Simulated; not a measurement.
Input (revPBE/def2-TZVPD):

Input:
```yaml
crystal:
  periodic: [false, false, false]
  atoms:
    - {symbol: C, position_ang: [0.00000034, -0.00879282, 0.11429267]}
    - {symbol: C, position_ang: [0.00063634, 0.06997282, 1.38676583]}
    - {symbol: C, position_ang: [-0.00016681, 0.04932928, -1.23370407]}
    - {symbol: H, position_ang: [-0.00240573, -0.82834392, 2.00699519]}
    - {symbol: H, position_ang: [0.92338430, 0.07933898, -1.80581793]}
    - {symbol: H, position_ang: [-0.92379778, 0.08594923, -1.80530386]}
basis:
  gaussian:
    orbitals: def2-TZVPD
hamiltonian:
  xc: {name: revPBE}
total_charge: -1
output: {forces: true}
```

End of the output:

```
Functional definition: revPBE
integrals: 0.03 GiB planned
675 factors; their error is unknown
mean field: 0.36 GiB planned
mean field evaluation 1: about -3152.9174 eV, gradient 4.4e1 eV
mean field evaluation 2: about -3125.4107 eV, gradient 8.2e1 eV
mean field evaluation 4: about -3157.4644 eV, gradient 1.1e1 eV
mean field evaluation 8: about -3157.8593 eV, gradient 7.0e-2 eV
mean field evaluation 16: about -3157.8404 eV, gradient 3.4e-5 eV
mean field -3157.84039505 eV, -116.0484940571 hartree, gradient 3.4e-5 eV, S^2 0.000000; 0 other end points of the search recorded, 0 dependent functions left out
the calculation of the forces begins
reference -3157.84044672 eV, -116.0484959557 hartree; 11, 11 occupied and 127, 127 virtual orbitals, 675 factors
Total energy: -3157.84044672 eV, -116.0484959557 hartree
Atom 0 at     0.000000    -0.008793     0.114293 Å, force    -0.000466    -0.103893    -0.339338 eV/Å
Atom 1 at     0.000636     0.069973     1.386766 Å, force     0.001222     0.280907     0.779360 eV/Å
Atom 2 at    -0.000167     0.049329    -1.233704 Å, force     0.000025     0.026930    -0.257361 eV/Å
Atom 3 at    -0.002406    -0.828344     2.006995 Å, force    -0.000759    -0.228175     0.205237 eV/Å
Atom 4 at     0.923384     0.079339    -1.805818 Å, force     0.280263     0.011113    -0.194027 eV/Å
Atom 5 at    -0.923798     0.085949    -1.805304 Å, force    -0.280285     0.013118    -0.193871 eV/Å
Dipole moment:    -0.001073    -0.267442    -0.416295 e Å
```
